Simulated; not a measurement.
**SiO (singlet): trial inputs and their diagnosis at distance Si1–O2 = 2.383 Å**

2 inputs are run for SiO (singlet) as typed; the log has to tell whether the result can be used and what must change.

The runs use an electronic-structure code, Gaussian basis; the settings change from run to run.

24 further runs of the same task are left out: 3 for a known fault of the program, 17 that didn't finish, 4 set aside as unsound or not needed.

### Step 1. The geometry

The geometry derives from a PBE0/def2-TZVP stationary point (not a proven minimum). One bond is set to the value named and the two fragments are kept rigid.

2 atoms, charge 0, spin multiplicity 1.

Atoms are counted from 1 here; the program's logs count them from 0.

No contacts short enough for the rule that draws bonds.

### Step 2. Try 1

The input, in.yaml:

```yaml
crystal:
  periodic: [false, false, false]
  atoms:
    - {symbol: Si, position_ang: [0.000000, 0.000000, 0.000000]}
    - {symbol: O, position_ang: [0.000000, 0.000000, 2.383000]}
basis:
  gaussian: {orbitals: def2-TZVP}
correlation: {active_space: {window: {electrons: 2, orbitals: 2}, places: [1, 2]}}
```

Command:

```sh
$ dft run in.yaml --threads 1 --pin off --events-out ev --progress --plain --max-ram 2393MiB
```

The log of the run:

```text
Error: invalid value for `correlation.active_space`: name one of window, places and ras
```

It took 0.03 s on 1 thread of Arm Neoverse V2, shared host.

Diagnosis: The run was refused. The active space is defined twice. To mend it, keep one definition.

### Step 3. Try 2

The input, in.yaml:

```yaml
crystal:
  periodic: [false, false, false]
  atoms:
    - {symbol: Si, position_ang: [0.000000, 0.000000, 0.000000]}
    - {symbol: O, position_ang: [0.000000, 0.000000, 2.383000]}
basis:
  gaussian: {orbitals: "6-31++G**"}
hamiltonian: {xc: pbe0}
correlation: {method: fic_mrcisd_q, electrons: outside_noble_gas, active_space: {window: {electrons: 2, orbitals: 2}}}
scf: {omitted_lower_state_checks: [cluster_reference]}
```

Launched as before.

The log of the run:

```text
Error: invalid value for `correlation.active_space`: it starts from restricted Hartree–Fock orbitals; set hamiltonian.xc: hf without magnetization.spin_polarized
```

It took 0.03 s on 1 thread of Arm Neoverse V2, shared host.

**Diagnosis.** The run was refused. An active space is asked on a functional's orbitals. To mend it, start from Hartree-Fock.

### Step 4. How the runs ended

```csv
try,level,ended,cause,time
1,"CASSCF(2,2)/def2-TZVP",refused,the active space is defined twice,0.03 s
2,"MRCISD+Q(2,2)/6-31++G**",refused,an active space is asked on a functional's orbitals,0.03 s
```

2 refused.
